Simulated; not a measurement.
Bulk modulus (GPa) of a set of cubic elemental metals (23 solids), computed with HSE06 (PAW) and with PBE0 (PAW). The set holds measured phases with no doubt noted on the run or the magnetic state but for the caveats below. 1 more of the class have both values but aren't in it, for one of these reasons: built or high-temperature cells, doubts on the run or the magnetic state, unlike cells, values of zero, layered or molecular crystals. Solids without a value at one level (not run, failed, or a magnetic order lost), or held back for tests, aren't counted.

All rows, in order of the shift (worked out from unrounded values):

```json
[
 {"solid": "fcc Sr", "HSE06": "11.5", "PBE0": "10.7", "shift (%)": "-7.1"},
 {"solid": "bcc Ta", "HSE06": "198", "PBE0": "185", "shift (%)": "-6.6"},
 {"solid": "fcc Pt", "HSE06": "277", "PBE0": "270", "shift (%)": "-2.3"},
 {"solid": "fcc Ag", "HSE06": "86.5", "PBE0": "85.7", "shift (%)": "-1.0"},
 {"solid": "bcc Li", "HSE06": "13.4", "PBE0": "13.3", "shift (%)": "-0.3"},
 {"solid": "bcc K", "HSE06": "3.47", "PBE0": "3.46", "shift (%)": "-0.3"},
 {"solid": "bcc Rb", "HSE06": "2.70", "PBE0": "2.70", "shift (%)": "-0.1"},
 {"solid": "bcc Mo", "HSE06": "293", "PBE0": "292", "shift (%)": "-0.1"},
 {"solid": "fcc Ir", "HSE06": "397", "PBE0": "397", "shift (%)": "+0.1"},
 {"solid": "bcc W", "HSE06": "335", "PBE0": "336", "shift (%)": "+0.2"},
 {"solid": "bcc Na", "HSE06": "7.53", "PBE0": "7.55", "shift (%)": "+0.3"},
 {"solid": "fcc Pd", "HSE06": "175", "PBE0": "176", "shift (%)": "+0.6"},
 {"solid": "fcc Al", "HSE06": "82.6", "PBE0": "83.2", "shift (%)": "+0.8"},
 {"solid": "fcc Au", "HSE06": "146", "PBE0": "148", "shift (%)": "+1.0"},
 {"solid": "bcc Cs", "HSE06": "1.92", "PBE0": "1.94", "shift (%)": "+1.0"},
 {"solid": "fcc Cu", "HSE06": "129", "PBE0": "130", "shift (%)": "+1.2"},
 {"solid": "fcc Rh", "HSE06": "291", "PBE0": "294", "shift (%)": "+1.3"},
 {"solid": "bcc V", "HSE06": "207", "PBE0": "211", "shift (%)": "+2.1"},
 {"solid": "bcc Fe", "HSE06": "166", "PBE0": "170", "shift (%)": "+2.1"},
 {"solid": "fcc Pb", "HSE06": "42.2", "PBE0": "43.5", "shift (%)": "+3.3"},
 {"solid": "fcc Ca", "HSE06": "17.3", "PBE0": "17.9", "shift (%)": "+3.8"},
 {"solid": "bcc Ba", "HSE06": "7.98", "PBE0": "8.45", "shift (%)": "+5.8"},
 {"solid": "bcc Nb", "HSE06": "180", "PBE0": "197", "shift (%)": "+9.5"}
]
```

The shift from HSE06 to PBE0 has a median of +0.6 %, and eight in ten lie between -2.0 % and +3.7 %; PBE0 is the larger in 15 and the smaller in 8 of 23. Each level is at its own cell, so the shift holds the change of volume too.

The program's runs of these crystals have no spin polarisation, but for bcc Fe. Meta-GGAs and exact exchange favour moments, which can bear on fcc Pd, bcc Fe, bcc V, fcc Pt, fcc Rh.

Density-functional runs with spin start from parallel moments for bcc Fe.

Spin–orbit coupling is left out, also for the solids with elements from indium on (bcc Ta, fcc Pt, bcc Ba, bcc W, fcc Ir, bcc Cs, fcc Pb, fcc Au); its size isn't shown.

Exact exchange on metals is sensitive to the k mesh, and the fits add noise of their own: for bcc V with PBE0, a fit of the energies gives 211 GPa and a fit of the pressures 208 GPa, which differ by about as much as HSE06 and PBE0 do. The sign and order of shifts of a few per cent are therefore not settled, and the larger ones, such as those of bcc Nb and bcc Ta with their opposite signs, may be partly numerical.

Each level is taken at its own relaxed cell. The program's density-functional and Hartree–Fock values are scalar-relativistic unless marked +SOC, with PAW data made under PBE.
